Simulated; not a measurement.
Relaxation of C3H4O2 (9 atoms, charge 0, multiplicity 1), to a largest force component of 0.015 eV/Å in at most 40 steps.

The calculation used RKS PBE-D4/6-31G.

```xyz
9
Properties=species:S:1:pos:R:3
O -0.615 1.630 0.187
C 0.463 1.198 0.184
C 0.689 -0.244 -0.003
C 1.806 -0.810 -0.021
O 3.059 -0.132 0.162
H 1.368 1.836 0.321
H -0.256 -0.860 -0.164
H 2.020 -1.852 -0.159
H 2.838 0.859 0.238
```

Task: Where does it end, and by what steps?

Result: It converged. Limits of this set-up: no polarisation functions. After 7 steps the energy has fallen by 0.914 eV; H9 moved furthest, 0.19 Å.

| step | energy less start (eV) | largest force component (eV/Å) | accepted |
| --- | --- | --- | --- |
| 0 | 0.0000 | 7.820 | yes |
| 1 | -0.8151 | 2.405 | yes |
| 2 | -0.8902 | 0.912 | yes |
| 3 | -0.8968 | 0.691 | yes |
| 4 | -0.8835 | 0.888 | no |
| 5 | -0.9140 | 0.060 | yes |
| 6 | -0.9143 | 0.045 | yes |
| 7 | -0.9145 | 0.010 | yes |

```xyz
9
Properties=species:S:1:pos:R:3
O -0.746 1.728 0.186
C 0.391 1.193 0.176
C 0.640 -0.222 -0.008
C 1.879 -0.797 -0.019
O 3.100 -0.181 0.135
H 1.299 1.844 0.318
H -0.229 -0.869 -0.148
H 2.027 -1.869 -0.161
H 3.013 0.797 0.267
```

The run took 21 s on 1 thread of AMD EPYC 7R43 64-Core Processor (Zen 3), on a shared host, peak memory 0.13 GiB.
